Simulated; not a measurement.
# C4H9Cl (2-chloro-2-methylpropane): a chain of runs

We compute a series of 8 runs (HF/STO-3G, UHF/STO-3G, HF/3-21G, HF/6-31G*) of C4H9Cl. 

Program for the calculation: unnamed code.

## 1. The structure to begin with

The species is C4H9Cl (14 atoms), meant as a singlet with charge 0. As SMILES, `CC(C)(C)Cl`. Geometry: relaxed at PBE0-D4/def2-TZVP. The run starts from this shape.

Bond lengths: C1–C2 1.516 Å, C2–C3 1.516 Å, C2–C4 1.516 Å, C2–Cl5 1.821 Å, C1–H6 1.091 Å, C1–H7 1.091 Å, C1–H8 1.094 Å, C3–H9 1.091 Å, C3–H10 1.091 Å, C3–H11 1.094 Å, C4–H12 1.094 Å, C4–H13 1.091 Å, C4–H14 1.091 Å. Some angles: C1–C2–C3 111.5°, C1–C2–C4 111.5°, C1–C2–Cl5 107.3°, C3–C2–C4 111.5°, C3–C2–Cl5 107.3°, C4–C2–Cl5 107.3°, C2–C1–H6 111.0°, C2–C1–H7 111.0°, C2–C1–H8 109.4°, C2–C3–H9 111.0°.

## 2. A structure relaxation at HF/STO-3G (start density atoms) (run 1)

in.yaml reads:

```yaml
crystal:
  periodic: [false, false, false]
  atoms:
    - {symbol: C, position_ang: [-1.325910, 0.550750, 0.216490]}
    - {symbol: C, position_ang: [0.118880, 0.274420, -0.149880]}
    - {symbol: C, position_ang: [0.968360, 0.029210, 1.081490]}
    - {symbol: C, position_ang: [0.233390, -0.866490, -1.141460]}
    - {symbol: Cl, position_ang: [0.766190, 1.768450, -0.965930]}
    - {symbol: H, position_ang: [-1.400450, 1.399320, 0.897950]}
    - {symbol: H, position_ang: [-1.919640, 0.767030, -0.672740]}
    - {symbol: H, position_ang: [-1.750110, -0.328540, 0.710670]}
    - {symbol: H, position_ang: [0.912000, 0.874080, 1.769260]}
    - {symbol: H, position_ang: [2.013220, -0.127740, 0.810070]}
    - {symbol: H, position_ang: [0.607350, -0.864120, 1.600060]}
    - {symbol: H, position_ang: [-0.146780, -1.785000, -0.684180]}
    - {symbol: H, position_ang: [1.272490, -1.029390, -1.430860]}
    - {symbol: H, position_ang: [-0.348990, -0.661980, -2.040930]}
basis:
  gaussian:
    orbitals: STO-3G
hamiltonian:
  xc: hf
relax:
  f_tol: 0.002
output: {orbitals: {seedname: orbitals}}
```

Command:

```
dft run in.yaml --threads 1 --pin off --max-ram 3480MiB --events-out events.jsonl --progress --plain --runs-dir runs
```

What it wrote:

```text
Warning: RAYON_NUM_THREADS=1 ignored (pool sized by the plan → 1); use --threads N
The last accepted step is kept in runs//last_step.txt (removed where the run ends without a failure and the disk answers)
[... 49 lines left out ...]
Total energy: -16584.56757941 eV, -609.4716171198 hartree
[... 14 lines left out ...]
Dipole moment:    -0.205931    -0.475385     0.259657 e Å
```

Run time: 7.5 s. Hardware: 1 thread of Arm Neoverse V1, shared host; peak memory 0.091 GiB.

Step by step:

| step | energy from the first frame kept (eV) | largest force (eV/Å) |
| --- | --- | --- |
| 1 | 0.0000 | 1.5945 |
| 2 | -0.0746 | 0.2803 |
| 3 | -0.0771 | 0.0735 |
| 4 | -0.0776 | 0.0165 |
| 5 | -0.0776 | 0.0050 |
| 6 | -0.0776 | 0.0020 |

After the run. Bond lengths: C1–C2 1.547 Å, C2–C3 1.547 Å, C2–C4 1.547 Å, C2–Cl5 1.843 Å, C1–H6 1.085 Å, C1–H7 1.085 Å, C1–H8 1.087 Å, C3–H9 1.085 Å, C3–H10 1.085 Å, C3–H11 1.087 Å, C4–H12 1.087 Å, C4–H13 1.085 Å, C4–H14 1.085 Å. Some angles: C1–C2–C3 111.3°, C1–C2–C4 111.3°, C1–C2–Cl5 107.6°, C3–C2–C4 111.3°, C3–C2–Cl5 107.6°, C4–C2–Cl5 107.6°, C2–C1–H6 110.5°, C2–C1–H7 110.5°, C2–C1–H8 109.3°, C2–C3–H9 110.5°.

## 3. The harmonic vibrations at HF/STO-3G (start density atoms) (run 2)

run.yaml reads:

```yaml
crystal:
  periodic: [false, false, false]
  atoms:
    - {symbol: C, position_ang: [-1.352331, 0.558349, 0.222200]}
    - {symbol: C, position_ang: [0.122934, 0.283790, -0.155006]}
    - {symbol: C, position_ang: [0.985604, 0.026966, 1.103531]}
    - {symbol: C, position_ang: [0.236568, -0.885783, -1.161613]}
    - {symbol: Cl, position_ang: [0.777830, 1.795592, -0.980756]}
    - {symbol: H, position_ang: [-1.421275, 1.403094, 0.900120]}
    - {symbol: H, position_ang: [-1.938970, 0.772339, -0.665486]}
    - {symbol: H, position_ang: [-1.767093, -0.318167, 0.712481]}
    - {symbol: H, position_ang: [0.925801, 0.869722, 1.784786]}
    - {symbol: H, position_ang: [2.023894, -0.128518, 0.828393]}
    - {symbol: H, position_ang: [0.622217, -0.861163, 1.613295]}
    - {symbol: H, position_ang: [-0.143142, -1.794056, -0.701676]}
    - {symbol: H, position_ang: [1.271953, -1.044660, -1.445619]}
    - {symbol: H, position_ang: [-0.343990, -0.677504, -2.054639]}
basis:
  gaussian:
    orbitals: STO-3G
hamiltonian:
  xc: hf
phonons:
  temperatures:
    t_min: 298.15
    t_max: 298.15
    t_step: 1
```

Command:

```
dft run run.yaml --threads 1 --pin off --max-ram 3480MiB --events-out events.jsonl --progress --plain --runs-dir runs
```

What it wrote:

```text
Warning: RAYON_NUM_THREADS=1 ignored (pool sized by the plan → 1); use --threads N
[... 451 lines left out ...]
Total energy: -16584.56756193 eV, -609.4716164772 hartree
[... 14 lines left out ...]
Dipole moment:    -0.205932    -0.475384     0.259657 e Å
Vibrations: 235.77 278.40 278.42 320.63 320.64 403.74 439.61 439.61 717.79 995.06 1121.17 1121.18 1162.29 1238.79 1238.79 1446.93 1507.88 1507.88 1718.15 1718.15 1737.13 1806.64 1813.19 1813.20 1819.11 1819.11 1828.43 3573.50 3573.50 3574.38 3753.87 3753.88 3756.23 3764.82 3767.16 3767.17 cm⁻¹, zero-point energy 3.975689 eV
```

It took 71 s on 1 thread of Arm Neoverse V1, shared host; peak memory 0.086 GiB.

## 4. The doublet cation: the energy at UHF/STO-3G (start density atoms) (run 3)

in.yaml reads:

```yaml
crystal:
  periodic: [false, false, false]
  atoms:
    - {symbol: C, position_ang: [-1.352331, 0.558349, 0.222200]}
    - {symbol: C, position_ang: [0.122934, 0.283790, -0.155006]}
    - {symbol: C, position_ang: [0.985604, 0.026966, 1.103531]}
    - {symbol: C, position_ang: [0.236568, -0.885783, -1.161613]}
    - {symbol: Cl, position_ang: [0.777830, 1.795592, -0.980756]}
    - {symbol: H, position_ang: [-1.421275, 1.403094, 0.900120]}
    - {symbol: H, position_ang: [-1.938970, 0.772339, -0.665486]}
    - {symbol: H, position_ang: [-1.767093, -0.318167, 0.712481]}
    - {symbol: H, position_ang: [0.925801, 0.869722, 1.784786]}
    - {symbol: H, position_ang: [2.023894, -0.128518, 0.828393]}
    - {symbol: H, position_ang: [0.622217, -0.861163, 1.613295]}
    - {symbol: H, position_ang: [-0.143142, -1.794056, -0.701676]}
    - {symbol: H, position_ang: [1.271953, -1.044660, -1.445619]}
    - {symbol: H, position_ang: [-0.343990, -0.677504, -2.054639]}
basis:
  gaussian: {orbitals: STO-3G}
magnetization: {spin_polarized: true, initial_magnetization: 1}
hamiltonian: {xc: hf}
total_charge: 1
```

Command:

```
dft run in.yaml --threads 1 --pin off --max-ram 3480MiB --events-out events.jsonl --progress --plain --runs-dir runs
```

What it wrote:

```text
Warning: RAYON_NUM_THREADS=1 ignored (pool sized by the plan → 1); use --threads N
Functional definition: HF
  name "HF"
  exchange = exact_x
  correlation = 0
505 factors; integrals over basis functions are off by at most 4.2e-5 eV
mean field evaluation 1: about -16571.1682 eV, gradient 1.7e1 eV
mean field evaluation 2: about -16571.4420 eV, gradient 1.7e1 eV
mean field evaluation 4: about -16574.6791 eV, gradient 2.8e0 eV
mean field evaluation 8: about -16575.8681 eV, gradient 4.3e-1 eV
mean field evaluation 16: about -16575.8694 eV, gradient 1.8e-5 eV
mean field evaluation 32: about -16575.8694 eV, gradient 1.4e-3 eV
mean field evaluation 64: about -16575.8694 eV, gradient 1.0e-4 eV
mean field evaluation 96: about -16575.8667 eV, gradient 3.9e-1 eV
mean field evaluation 128: about -16575.8694 eV, gradient 3.2e-4 eV
mean field evaluation 160: about -16575.8694 eV, gradient 5.0e-5 eV
mean field evaluation 192: about -16575.8694 eV, gradient 2.3e-3 eV
mean field evaluation 224: about -16575.8694 eV, gradient 3.8e-5 eV
mean field -16575.86942663 eV, -609.1519659009 hartree, gradient 3.1e-6 eV, S^2 0.752628; 4 other end points of the search recorded, 0 dependent functions left out
reference -16575.86942663 eV, -609.1519659009 hartree; 25, 24 occupied and 13, 14 virtual orbitals, 505 factors
Total energy: -16575.86942663 eV, -609.1519659009 hartree
```

It took 5.4 s on 1 thread of Arm Neoverse V1, shared host; peak memory 0.12 GiB.

Runs 4 to 7 aren't shown in full; the table further down has their settings and results.

## 5. The harmonic vibrations at HF/6-31G(d) (Cartesian functions, start density atoms) (run 8)

job.yaml reads:

```yaml
crystal:
  periodic: [false, false, false]
  atoms:
    - {symbol: C, position_ang: [-1.333382, 0.553420, 0.217933]}
    - {symbol: C, position_ang: [0.120158, 0.277385, -0.151509]}
    - {symbol: C, position_ang: [0.973640, 0.029060, 1.087590]}
    - {symbol: C, position_ang: [0.234491, -0.871617, -1.147594]}
    - {symbol: Cl, position_ang: [0.771796, 1.781677, -0.973159]}
    - {symbol: H, position_ang: [-1.410370, 1.395110, 0.895289]}
    - {symbol: H, position_ang: [-1.925795, 0.767013, -0.663320]}
    - {symbol: H, position_ang: [-1.751626, -0.321083, 0.708660]}
    - {symbol: H, position_ang: [0.918319, 0.865794, 1.773154]}
    - {symbol: H, position_ang: [2.011645, -0.127870, 0.820944]}
    - {symbol: H, position_ang: [0.613223, -0.858612, 1.600069]}
    - {symbol: H, position_ang: [-0.144487, -1.781840, -0.691122]}
    - {symbol: H, position_ang: [1.265548, -1.037047, -1.435236]}
    - {symbol: H, position_ang: [-0.343160, -0.671391, -2.041690]}
basis:
  gaussian:
    orbitals: "6-31G*"
phonons:
  temperatures: {t_min: 298.15, t_max: 298.15, t_step: 1}
hamiltonian:
  xc: hf
```

Command:

```
dft run job.yaml --threads 1 --pin off --max-ram 3480MiB --events-out events.jsonl --progress --plain --runs-dir runs
```

What it wrote:

```text
Warning: RAYON_NUM_THREADS=1 ignored (pool sized by the plan → 1); use --threads N
[... 449 lines left out ...]
Total energy: -16767.81609010 eV, -616.2058756771 hartree
[... 14 lines left out ...]
Dipole moment:    -0.191557    -0.442205     0.241534 e Å
Vibrations: 256.24 311.71 311.74 321.58 321.58 396.68 434.49 434.50 610.90 876.51 1018.14 1018.15 1068.57 1152.39 1152.40 1298.54 1379.94 1379.94 1560.04 1560.04 1586.47 1618.01 1630.32 1630.33 1642.76 1642.76 1659.73 3207.07 3207.08 3218.07 3275.52 3275.52 3284.38 3297.89 3303.60 3303.60 cm⁻¹, zero-point energy 3.573671 eV
```

Run time: 3.5 min. Hardware: 1 thread of Arm Neoverse V1, shared host; peak memory 0.2 GiB.

## 6. The series

| run | level | task | walk f tol | partner | energy (Eh) | dipole moment (D) | wall time |
| --- | --- | --- | --- | --- | --- | --- | --- |
| 1 | HF/STO-3G (start density atoms) | optimise | 0.002 | base | -609.471617 | 2.78 | 7.5 s |
| 2 | HF/STO-3G (start density atoms) | frequencies | – | base | -609.471616 | 2.78 | 71 s |
| 3 | UHF/STO-3G (start density atoms) | energy | – | cation | -609.151966 | – | 5.4 s |
| 4 | UHF/STO-3G (start density atoms) | optimise | – | cation | -609.181499 | – | 38 s |
| 5 | HF/3-21G (start density atoms) | optimise | 0.002 | base | -613.164104 | 3.35 | 9.3 s |
| 6 | HF/3-21G (start density atoms) | frequencies | – | base | -613.164101 | 3.35 | 85 s |
| 7 | HF/6-31G* (Cartesian functions, start density atoms) | optimise | 0.002 | base | -616.205876 | 2.59 | 21 s |
| 8 | HF/6-31G* (Cartesian functions, start density atoms) | frequencies | – | base | -616.205876 | 2.59 | 3.5 min |

## 7. Summary of results

| quantity | value |
| --- | --- |
| run 8, HF/6-31G*: total energy | -616.20588 Eh |
| run 8, HF/6-31G*: dipole moment | 2.59 D |
| run 8, HF/6-31G*: largest force on an atom | 0.001 eV/Å |
| run 8, HF/6-31G*: lowest harmonic wavenumber | 256 cm⁻¹ |
| run 8, HF/6-31G*: highest harmonic wavenumber | 3304 cm⁻¹ |
| run 8, HF/6-31G*: zero-point energy | 344.8 kJ/mol |
| vertical ionisation energy (to the doublet cation) | 8.698 eV |
| adiabatic ionisation energy (to the doublet cation, no zero-point term) | 7.895 eV |

**Reading.** Removing an electron at fixed nuclei costs 8.70 eV (201 kcal/mol). In a minimal basis such a difference can be off by several eV, whatever the method. The adiabatic ionisation energy (to the doublet cation, no zero-point term) is 7.89 eV (762 kJ/mol). The second species lost a bond as it relaxed, so this leads to another structure. In runs 1, 2, 3, 4 the basis is minimal, so the values are rough. All runs together took 7.4 min, the longest 3.5 min.
